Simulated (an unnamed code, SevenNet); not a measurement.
Voigt–Reuss–Hill shear modulus (GPa) of 26 elemental metals, computed with the machine-learned potential SevenNet-0 (trained on PBE and PBE+U data) and with r²SCAN (unnamed code, PAW). The set holds measured phases with no doubt noted on the run or the magnetic state but for the caveats below. 3 more of the class have both values but aren't in it, for one of these reasons: built or high-temperature cells, doubts on the run or the magnetic state, unlike cells, values of zero, layered or molecular crystals. Solids without a value at one level (not run, failed, or a magnetic order lost), or held back for tests, aren't counted.

All rows, in order of the shift (worked out from unrounded values):

```json
[
 {"solid": "bcc K", "SevenNet-0": "2.52", "r²SCAN": "1.23", "shift (%)": "-51"},
 {"solid": "fcc Sr", "SevenNet-0": "7.38", "r²SCAN": "5.19", "shift (%)": "-30"},
 {"solid": "fcc Pd", "SevenNet-0": "45.0", "r²SCAN": "39.5", "shift (%)": "-12.1"},
 {"solid": "bcc Li", "SevenNet-0": "5.14", "r²SCAN": "5.01", "shift (%)": "-2.4"},
 {"solid": "fcc Pt", "SevenNet-0": "47.6", "r²SCAN": "52.0", "shift (%)": "+9.4"},
 {"solid": "fcc Ca", "SevenNet-0": "6.97", "r²SCAN": "9.46", "shift (%)": "+36"},
 {"solid": "bcc Na", "SevenNet-0": "2.23", "r²SCAN": "3.06", "shift (%)": "+37"},
 {"solid": "fcc Cu", "SevenNet-0": "37.7", "r²SCAN": "59.2", "shift (%)": "+57"},
 {"solid": "fcc Al", "SevenNet-0": "22.4", "r²SCAN": "35.5", "shift (%)": "+59"},
 {"solid": "fcc Ag", "SevenNet-0": "15.7", "r²SCAN": "29.8", "shift (%)": "+90"},
 {"solid": "fcc Pb", "SevenNet-0": "4.65", "r²SCAN": "10.3", "shift (%)": "+121"},
 {"solid": "hcp Mg", "SevenNet-0": "10.2", "r²SCAN": "23.9", "shift (%)": "+134"},
 {"solid": "fcc Rh", "SevenNet-0": "62.6", "r²SCAN": "164", "shift (%)": "+162"},
 {"solid": "hcp Sc", "SevenNet-0": "10.4", "r²SCAN": "27.6", "shift (%)": "+166"},
 {"solid": "fcc Au", "SevenNet-0": "7.81", "r²SCAN": "22.7", "shift (%)": "+191"},
 {"solid": "double-hcp La", "SevenNet-0": "4.37", "r²SCAN": "13.8", "shift (%)": "+215"},
 {"solid": "hcp Zn", "SevenNet-0": "14.8", "r²SCAN": "52.7", "shift (%)": "+257"},
 {"solid": "hcp Tc", "SevenNet-0": "40.8", "r²SCAN": "146", "shift (%)": "+258"},
 {"solid": "fcc Ir", "SevenNet-0": "64.1", "r²SCAN": "239", "shift (%)": "+273"},
 {"solid": "hcp Be", "SevenNet-0": "43.6", "r²SCAN": "173", "shift (%)": "+296"},
 {"solid": "hcp Re", "SevenNet-0": "38.5", "r²SCAN": "181", "shift (%)": "+372"},
 {"solid": "hcp Os", "SevenNet-0": "55.1", "r²SCAN": "281", "shift (%)": "+411"},
 {"solid": "hcp Y", "SevenNet-0": "4.80", "r²SCAN": "24.7", "shift (%)": "+416"},
 {"solid": "hcp Ti", "SevenNet-0": "9.84", "r²SCAN": "51.9", "shift (%)": "+427"},
 {"solid": "hcp Cd", "SevenNet-0": "3.45", "r²SCAN": "24.7", "shift (%)": "+614"},
 {"solid": "hcp Zr", "SevenNet-0": "5.10", "r²SCAN": "40.9", "shift (%)": "+702"}
]
```

The shift from SevenNet-0 to r²SCAN has a median of +164 %, and eight in ten lie between -7.3 % and +421 %; r²SCAN is the larger in 22 of 26. Each level is at its own cell, so the shift holds the change of volume too.

The unnamed code's runs of these crystals have no spin polarisation. A magnetic state wasn't tried for fcc Pd, hcp Sc, fcc Pt, hcp Ti, hcp Y, fcc Rh with meta-GGA or hybrid levels, which favour moments.

Spin–orbit coupling is left out, also for the solids with elements from indium on (fcc Pt, hcp Os, double-hcp La, fcc Ir, hcp Re, fcc Pb, fcc Au); its size isn't shown.

Each level is taken at its own relaxed cell. The unnamed code's density-functional and Hartree–Fock values are scalar-relativistic unless marked +SOC, with PAW data made under PBE.
